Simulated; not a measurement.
Rock-salt MgSe, treated with HSE06-D3(BJ) (PAW).

Numerical settings: plane-wave cutoff 460 eV, 8×8×8 k mesh, Fermi–Dirac smearing 0.01 eV, scalar-relativistic PAW data made under PBE.

Cell (relaxed at this level):

```yaml
crystal:
  lattice:
    - [0.00000, 2.68511, 2.68511]
    - [2.68511, 0.00000, 2.68511]
    - [2.68511, 2.68511, 0.00000]
  atoms:
    - { symbol: Mg, position: [0.00000, 0.00000, 0.00000] }
    - { symbol: Se, position: [0.50000, 0.50000, 0.50000] }
```

Q: Give the computed smallest direct gap on the k points sampled, bulk modulus B0, width of the whole s-p valence band and band gap.

A: 
smallest direct gap on the k points sampled: 3.95 eV
bulk modulus B0: 73.8 GPa
width of the whole s-p valence band: 14.44 eV
band gap: 2.76 eV (on the SCF k mesh) (indirect)

Spin–orbit coupling is not included.

Computed values are for the static lattice.
